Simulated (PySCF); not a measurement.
Donors bound to B(CH3)3. Isolated molecules, 0 K electronic values unless said otherwise. One relaxed conformer stands for each flexible species; it need not be the lowest. Strings in code marks are SMILES.

Calculation: M06-2X/def2-TZVP // B3LYP-D3(BJ)/def2-SVP (PySCF 2.14.0). All candidates: neutral, multiplicity 1. Delta-SCF ions had no search for a lower state. 

| Item | Result |
|---|---|
| HOMO | -8.90 eV |
| vertical ionisation energy (Delta-SCF) | 9.84 eV |
| HOMO–LUMO gap | 9.83 eV |

Task: Identify which member has these values.
A. [B(CH3)3(pyridine)]
B. [B(CH3)3(CH3OH)]
C. `CO`
D. [B(CH3)3(H2S)]

Result: B, [B(CH3)3(CH3OH)]. The others give [B(CH3)3(pyridine)]: -8.26 eV, 9.04 eV, 7.17 eV; `CO`: -9.61 eV, 11.05 eV, 11.29 eV; [B(CH3)3(H2S)]: -8.79 eV, 10.15 eV, 9.56 eV
